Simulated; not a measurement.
Input (BHLYP/def2-TZVPD):

Input:
```yaml
crystal:
  periodic: [false, false, false]
  atoms:
    - {symbol: C, position_ang: [0.01324194, 0.81758858, -0.01276392]}
    - {symbol: C, position_ang: [1.51567282, 0.64569034, -0.01856739]}
    - {symbol: Cl, position_ang: [-0.83444090, -0.78203684, 0.01684244]}
    - {symbol: H, position_ang: [-0.33330320, 1.35547911, 0.86643399]}
    - {symbol: H, position_ang: [-0.34328722, 1.32799722, -0.90426753]}
    - {symbol: H, position_ang: [1.99427262, 1.62844639, -0.03651866]}
    - {symbol: H, position_ang: [1.85214717, 0.11523649, 0.87210240]}
    - {symbol: H, position_ang: [1.84217733, 0.08779363, -0.89608378]}
basis:
  gaussian:
    orbitals: def2-TZVPD
hamiltonian:
  xc: {name: BHLYP}
magnetization: {spin_polarized: true, initial_magnetization: 2}
```

Output:

```
Functional definition: BHLYP
integrals: 0.07 GiB planned
1041 factors; their error is unknown
mean field: 0.89 GiB planned
mean field evaluation 1: about -14665.9853 eV, gradient 3.4e1 eV
mean field evaluation 2: about -14664.7262 eV, gradient 3.6e1 eV
mean field evaluation 4: about -14671.5850 eV, gradient 1.8e0 eV
mean field evaluation 8: about -14671.6172 eV, gradient 9.5e-2 eV
mean field evaluation 16: about -14671.6738 eV, gradient 3.1e-3 eV
mean field evaluation 32: about -14671.6712 eV, gradient 8.5e-2 eV
mean field -14671.67378462 eV, -539.1740667670 hartree, gradient 8.4e-6 eV, S^2 2.008571; 1 other end points of the search recorded, 0 dependent functions left out
reference -14671.67397061 eV, -539.1740736023 hartree; 18, 16 occupied and 147, 149 virtual orbitals, 1041 factors
Total energy: -14671.67397061 eV, -539.1740736023 hartree
```

This state (charge 0, triplet) is run at the relaxed geometry of the species with charge 0 and multiplicity 1, and is a spin state other than that species' own.
